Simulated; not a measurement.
Reaction: CHN (SMILES C#N) → CHN+ (parent SMILES C#N, doublet) + e-
Each species at its own B3LYP-D3(BJ)/def2-TZVP minimum.

Total energies in hartree. UHF or UKS for unpaired electrons; spin-orbit terms are left out. Correlated methods leave the cores frozen. No relativity. The UHF reference of CHN+ (parent SMILES C#N, doublet) is spin-contaminated (<S^2> up to 0.04 over the pure value in the sets run).

| species | HF/cc-pVTZ | CCSD(T)/cc-pVTZ | HF/cc-pVQZ | CCSD(T)/cc-pVQZ | CCSDT(Q)/cc-pVTZ |
|---|---|---|---|---|---|
| 1: CHN (SMILES C#N) | -92.90894 | -93.27480 | -92.91529 | -93.30107 | -93.27619 |
| 2: CHN+ (parent SMILES C#N, doublet) | -92.46864 | -92.77971 | -92.47463 | -92.80222 | -92.78162 |

Task: Work out the adiabatic ionisation energy (0 K, harmonic B3LYP-D3(BJ) zero-point energies) in eV: take Hartree-Fock from cc-pVQZ, extrapolate the CCSD(T) correlation energy as X^-3 (X = 3, 4), and add CCSDT(Q) - CCSD(T) in cc-pVTZ. The further terms named in the bracket sum to -0.00197 hartree. 1 hartree = 27.211 eV.

Result: 
Species 1: correlation (64·(-0.38578) - 27·(-0.36586))/37 = -0.40032; step -0.00139; E1 = -92.91529 + (-0.40032) + (-0.00139) = -93.31700
Species 2: correlation (64·(-0.32759) - 27·(-0.31107))/37 = -0.33965; step -0.00191; E2 = -92.47463 + (-0.33965) + (-0.00191) = -92.81619
-1·E1 +1·E2 -0.00197 = 0.49884 hartree = 13.57 eV. Measured: 13.60 eV (CCCBDB table in ASE). The composite differs from it by -0.03 eV; core, relativistic and spin-orbit terms are not in it.
